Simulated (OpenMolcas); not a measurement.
# NClO (nitrosyl chloride), step by step

Wanted: a single-point energy (UHF/STO-3G), then a single-point energy (CASSCF(4,4)/STO-3G), then a single-point energy (CASPT2(4,4)/STO-3G), then the energy (SC-NEVPT2(4,4)/STO-3G), then a single-point energy (MRCI(4,4)/STO-3G) of NClO (nitrosyl chloride). 

The calculation is run with OpenMolcas 26.06.

2 further runs of the same task are left out: 1 for a known fault of the program, 1 that didn't finish.

## (1) The structure to begin with

NClO: 3 atoms, total charge 0, spin state singlet. As SMILES, `O=NCl`. The N2–Cl3 distance was set to 2.690 Å, away from the relaxed value. At this shape a bond of the SMILES string is far longer than usual.

Bond lengths: O1–N2 1.163 Å. A long bond or contact: N2–Cl3 2.690 Å.

## (2) The energy at UHF/STO-3G (run 1)

step1.inp reads:

```
* ClNO Hartree-Fock

&GATEWAY
 BASLIB=$CurrDir
 COORD
 3
 bohr
 O      2.83273348    -1.96612964     1.34718197
 N      0.96267940    -2.39197942     0.27245693
 Cl    -1.89220167     1.65812129    -0.86281115
 BASIS=STO-3G
 GROUP=NoSym

&SEWARD

&SCF
 UHF
 SCRAMBLE=0.25
 PRORBITALS=1 1
```

The basis set STO-3G is read from a file made from the Basis Set Exchange's data (not shown).

Started as:

```bash
export MOLCAS_MEM=1860
pymolcas step1.inp > step1.log
```

The log of the run:

```text
--- Start Module: gateway ---
[...]
--- Stop Module: gateway /rc=_RC_ALL_IS_WELL_ ---
--- Start Module: seward ---
[...]
      Basis functions           19
--- Stop Module: seward /rc=_RC_ALL_IS_WELL_ ---
--- Start Module: scf ---
[...]
       Convergence after  57 Iterations
[...]
::    Total SCF energy                               -582.0784200609
[...]
      Total spin, S                                     0.7147207665
[...]
      Total electronic charge=   32.000000
      Total            charge=   -0.000000
[...]
      Dipole Moment (debye):
      Origin of the operator (angstrom)=   -0.0601   -0.0567   -0.0392
                   X=  4.8345E-01               Y= -2.2155E-01               Z=  2.4218E-01           Total=  5.8435E-01
      Quadrupole Moment (debye*angstrom):
[...]
--- Stop Module: scf /rc=_RC_ALL_IS_WELL_ ---
[...]
```

It took 2.7 s on 1 thread of Arm Neoverse V1, shared host; peak memory 0.37 GiB.

## (3) The energy at CASSCF(4,4)/STO-3G (run 2)

step2.inp reads:

```
* ClNO CASSCF

&GATEWAY
 BasLib=$CurrDir
 Coord
 3
 bohr
 O      2.83273348    -1.96612964     1.34718197
 N      0.96267940    -2.39197942     0.27245693
 Cl    -1.89220167     1.65812129    -0.86281115
 Basis=STO-3G
 Group=NoSym

&SEWARD

&RASSCF
 FileOrb=$CurrDir/step1.UnaOrb
 Spin=1
 Nactel=4 0 0
 Inactive=14
 Ras2=4
 OrbListing=Nothing
 OrbAppear=Compact
```

The basis set STO-3G is read from a file made from the Basis Set Exchange's data (not shown).

Started as:

```bash
export MOLCAS_MEM=1860
pymolcas step2.inp > step2.log
```

The log of the run:

```text
--- Start Module: gateway ---
[...]
--- Stop Module: gateway /rc=_RC_ALL_IS_WELL_ ---
--- Start Module: seward ---
[...]
      Basis functions           19
--- Stop Module: seward /rc=_RC_ALL_IS_WELL_ ---
--- Start Module: rasscf ---
[...]
      Number of active orbitals                  4
[...]
      Spin quantum number                      0.0
[...]
      Active orbitals                            4
[...]
      Number of CSFs                            20
[...]
      Number of root(s) required                 1
[...]
      Convergence after 13 iterations
[...]
      printout of CI-coefficients larger than  0.05 for root  1
      energy=    -582.131975
      conf/sym  1111     Coeff  Weight
             1  2200  -0.81818 0.66941
             6  2020   0.51715 0.26744
            14  0202   0.20853 0.04348
            20  0022  -0.13074 0.01709
      Natural orbitals and occupation numbers for root  1
      sym 1:   1.876270   1.428347   0.571663   0.123719
      ************************************************************************************************************************
      *                                                    Final results                                                     *
[...]
::    RASSCF root number  1 Total energy:   -582.13197519
[...]
      Total electronic charge=   32.000000
      Total            charge=   -0.000000
[...]
      Dipole Moment (debye):
      Origin of the operator (angstrom)=   -0.0601   -0.0567   -0.0392
                   X=  7.5095E-01               Y= -3.8552E-01               Z=  3.7172E-01           Total=  9.2235E-01
      Quadrupole Moment (debye*angstrom):
[...]
--- Stop Module: rasscf /rc=_RC_ALL_IS_WELL_ ---
[...]
```

It took 1.8 s on 1 thread of Arm Neoverse V1, shared host; peak memory 0.37 GiB.

## (4) A single-point energy at CASPT2(4,4)/STO-3G (run 3)

step3.inp reads:

```
* ClNO CASPT2

&GATEWAY
 BasLib=$CurrDir
 Coord
 3
 bohr
 O      2.83273348    -1.96612964     1.34718197
 N      0.96267940    -2.39197942     0.27245693
 Cl    -1.89220167     1.65812129    -0.86281115
 Basis=STO-3G
 Group=NoSym

&SEWARD

&RASSCF
 FileOrb=$CurrDir/step2.RasOrb
 Spin=1
 Nactel=4 0 0
 Inactive=14
 Ras2=4
 OrbListing=Nothing
 OrbAppear=Compact

&CASPT2
 Imaginary=0.1
 Frozen=7
```

The basis set STO-3G is read from a file made from the Basis Set Exchange's data (not shown).

Started as:

```bash
export MOLCAS_MEM=1860
pymolcas step3.inp > step3.log
```

The log of the run:

```text
--- Start Module: gateway ---

                                              &GATEWAY

                       available to each process: 1.9 GB of memory, 1 thread

 Basis Set     1 Label: O.STO-3G
 Basis set is read from library:.
 basistype.tbl is not found

 Basis Set     2 Label: N.STO-3G
 Basis set is read from library:.
 basistype.tbl is not found

 Basis Set     3 Label: CL.STO-3G
 Basis set is read from library:.
 basistype.tbl is not found

++    Symmetry information:
      ---------------------

                    Character Table for C1

                             E
                    a        1  x, y, xy, Rz, z, xz, Ry, yz, Rx, I
--

++    Basis set information:
      ----------------------

      Basis set label: O.STO-3G.........

      Electronic valence basis set:
      ------------------
      Associated Effective Charge   8.000000 au
      Associated Actual Charge      8.000000 au
      Nuclear Model: Point charge

      Shell  nPrim  nBasis  Cartesian Spherical Contaminant
         s       6       2        X
[... 108 lines left out ...]
      Nuclear repulsion energy =   70.29207022
[... 77 lines left out ...]
      Convergence after  4 iterations
[... 10 lines left out ...]
      printout of CI-coefficients larger than  0.05 for root  1
[... 1 line left out ...]
      conf/sym  1111     Coeff  Weight
[... 9 lines left out ...]
      *                                                    Final results                                                     *
[... 6 lines left out ...]
      RASSCF energy for state  1                   -582.13197519
[... 12 lines left out ...]
::    RASSCF root number  1 Total energy:   -582.13197519
[... 29 lines left out ...]
      Dipole Moment (debye):
[... 13 lines left out ...]
      Spin density orbitals for root   1 are written to the SPDORB.1 file
[... 52 lines left out ...]
      Imaginary shift                            0.10
[... 3 lines left out ...]
--------------------------------------------------------------------------------
 Estimated memory requirements:
  POLY3 :                   250840
  RHS:                      253264
  SIGMA :                   251792
  PRPCTL:                        0
 Available workspace:    232490254

++ CASPT2 computation for group   1

********************************************************************************
 Multi-State initialization phase begins for group   1
--------------------------------------------------------------------------------
********************************************************************************
 Compute H0 matrices for state    1
--------------------------------------------------------------------------------
--------------------------------------------------------------------------------
 H0 matrices have been computed.

********************************************************************************
  CASPT2 EQUATION SOLUTION
--------------------------------------------------------------------------------
 Invalid disk address                    -8
 I/O error in DaFile_checkarg
 Unit =                    45

--- Stop Module: caspt2 /rc=-6 ---

.########################.
.# Non-zero return code #.
.########################.

    Timing: Wall=1.44 User=1.05 System=0.38
```

Wall time 1.7 s (1 thread of Arm Neoverse V1, shared host); peak memory 0.37 GiB.

The program stopped with an error.

## (5) The energy at SC-NEVPT2(4,4)/STO-3G (run 4)

step4.inp reads:

```
&gateway
baslib
$CurrDir
coord
3
bohr
O      2.83273348    -1.96612964     1.34718197
N      0.96267940    -2.39197942     0.27245693
Cl    -1.89220167     1.65812129    -0.86281115
basis
STO-3G
group
NoSym
&seward
&rasscf
fileorb
$CurrDir/step2.RasOrb
spin
1
nactel
4 0 0
inactive
14
ras2
4
orblisting
Nothing
orbappear
Compact
&caspt2
sc-nevpt2
frozen
7
```

The basis set STO-3G is read from a file made from the Basis Set Exchange's data (not shown).

Started as:

```bash
export MOLCAS_MEM=1860
pymolcas step4.inp > step4.log
```

The log of the run:

```text
--- Start Module: gateway ---
[...]
--- Stop Module: gateway /rc=_RC_ALL_IS_WELL_ ---
[...]
      Basis functions           19
[...]
--- Start Module: rasscf ---
[...]
      Number of active orbitals                  4
[...]
      Spin quantum number                      0.0
[...]
      Active orbitals                            4
[...]
      Number of CSFs                            20
[...]
      Number of root(s) required                 1
[...]
      Convergence after  4 iterations
[...]
      printout of CI-coefficients larger than  0.05 for root  1
      energy=    -582.131975
      conf/sym  1111     Coeff  Weight
             1  2200  -0.81817 0.66941
             6  2020   0.51716 0.26745
            14  0202   0.20852 0.04348
            20  0022  -0.13074 0.01709
      Natural orbitals and occupation numbers for root  1
      sym 1:   1.876278   1.428325   0.571685   0.123712
      ************************************************************************************************************************
      *                                                    Final results                                                     *
[...]
::    RASSCF root number  1 Total energy:   -582.13197519
[...]
      Total electronic charge=   32.000000
      Total            charge=   -0.000000
[...]
      Dipole Moment (debye):
      Origin of the operator (angstrom)=   -0.0601   -0.0567   -0.0392
                   X=  7.5115E-01               Y= -3.8569E-01               Z=  3.7182E-01           Total=  9.2262E-01
      Quadrupole Moment (debye*angstrom):
[...]
--- Stop Module: rasscf /rc=_RC_ALL_IS_WELL_ ---
--- Start Module: caspt2 ---
[...]
 ###    WARNING: User changed nr of frozen orbitals.                         ###
 ###############################################################################
[...]
      E2 (Variational):          -0.0678709489
[...]
      E2 (Variational):          -0.0674157694
      Total energy:            -582.1993909644
[...]
      Reference weight:           0.97065
[...]
::    SC-NEVPT2 Root  1     Total energy:   -582.19939096
[...]
--- Stop Module: caspt2 /rc=_RC_ALL_IS_WELL_ ---
[...]
```

It took 1.7 s on 1 thread of Arm Neoverse V1, shared host; peak memory 0.37 GiB.

## (6) The energy at MRCI(4,4)/STO-3G (run 5)

step5.input reads:

```
&GATEWAY
  BasLib = $CurrDir
  Coord
  3
  bohr
  O      2.83273348    -1.96612964     1.34718197
  N      0.96267940    -2.39197942     0.27245693
  Cl    -1.89220167     1.65812129    -0.86281115
  Basis = STO-3G
  Group = NoSym

&SEWARD

&RASSCF
  FileOrb = $CurrDir/step2.RasOrb
  Spin = 1
  Nactel = 4 0 0
  Inactive = 14
  Ras2 = 4
  OrbListing = Nothing
  OrbAppear = Compact

&MOTRA
  LumOrb
  Frozen = 7

&GUGA
  Electrons = 18
  Spin = 1
  Inactive = 7
  Active = 4
  CIAll = 1

&MRCI
  SDCI
```

The basis set STO-3G is read from a file made from the Basis Set Exchange's data (not shown).

Started as:

```bash
export MOLCAS_MEM=1860
pymolcas step5.input > step5.log
```

The log of the run:

```text
--- Start Module: gateway ---
[...]
--- Stop Module: gateway /rc=_RC_ALL_IS_WELL_ ---
[...]
      Basis functions           19
[...]
      Number of active orbitals                  4
[...]
      Spin quantum number                      0.0
[...]
      Active orbitals                            4
[...]
      Number of CSFs                            20
[...]
      Number of root(s) required                 1
[...]
      Convergence after  4 iterations
[...]
      printout of CI-coefficients larger than  0.05 for root  1
      energy=    -582.131975
      conf/sym  1111     Coeff  Weight
             1  2200  -0.81817 0.66941
             6  2020   0.51716 0.26745
            14  0202   0.20852 0.04348
            20  0022  -0.13074 0.01709
      Natural orbitals and occupation numbers for root  1
      sym 1:   1.876278   1.428325   0.571685   0.123712
      ************************************************************************************************************************
      *                                                    Final results                                                     *
[...]
::    RASSCF root number  1 Total energy:   -582.13197519
[...]
      Dipole Moment (debye):
      Origin of the operator (angstrom)=   -0.0601   -0.0567   -0.0392
                   X=  7.5115E-01               Y= -3.8569E-01               Z=  3.7182E-01           Total=  9.2262E-01
      Quadrupole Moment (debye*angstrom):
[...]
      *** WARNING: Default frozen orbitals is overwritten by user input.
      *** Default values:   7
[...]
--- Start Module: guga ---
[...]
--- Stop Module: guga /rc=_RC_ALL_IS_WELL_ ---
--- Start Module: mrci ---
[...]
       (But an ACPF correction will be computed)
       USE THE DEFAULT ACPF G-VALUE GFAC=  0.11111111111111110
[...]
                      CI ENERGY:  -582.21621782
[...]
                ACPF CORRECTION:    -0.00488415
[...]
      Total electronic charge=   32.000000
      Total            charge=   -0.000000
[...]
     ACPF CORRECTION:     -0.00488415
[...]
  CI State   1     Total energy:   -582.21621782     QDav:     -0.00553478     QACPF:     -0.00488415
[...]
--- Stop Module: mrci /rc=_RC_ALL_IS_WELL_ ---
[...]
```

Wall time 3.6 s (1 thread of Arm Neoverse V1, shared host); peak memory 0.37 GiB.

## (7) Outcome

| quantity | value |
| --- | --- |
| run 1, UHF/STO-3G: total energy | -582.07842 Eh |
| run 1, UHF/STO-3G: dipole moment | 0.58 D |
| run 1, UHF/STO-3G: HOMO energy | -9.21 eV |
| run 1, UHF/STO-3G: LUMO energy | 2.08 eV |
| run 1, UHF/STO-3G: HOMO–LUMO gap | 11.29 eV |
| run 1, UHF/STO-3G: ⟨S²⟩ | 1.226 |
| run 2, CASSCF(4,4)/STO-3G: total energy | -582.13198 Eh |
| run 2, CASSCF(4,4)/STO-3G: dipole moment (CASSCF density) | 0.92 D |
| run 4, SC-NEVPT2(4,4)/STO-3G: total energy | -582.19939 Eh |
| run 4, SC-NEVPT2(4,4)/STO-3G: dipole moment (CASSCF density) | 0.92 D |
| run 5, MRCI(4,4)/STO-3G: total energy | -582.21622 Eh |
| run 5, MRCI(4,4)/STO-3G: dipole moment (CASSCF density) | 0.92 D |
| run 3, CASPT2(4,4)/STO-3G | no result (crashed) |

⟨S²⟩ (run 1, UHF/STO-3G) is 1.23 where a pure singlet has 0.00: the reference is spin-contaminated. Mulliken charges (run 2, CASSCF(4,4)/STO-3G) run from -0.05 on Cl3 to +0.06 on N2. Mulliken charges (run 5, MRCI(4,4)/STO-3G) of the CASSCF density run from -0.05 on Cl3 to +0.06 on N2. 1 of the 5 runs did not end normally.
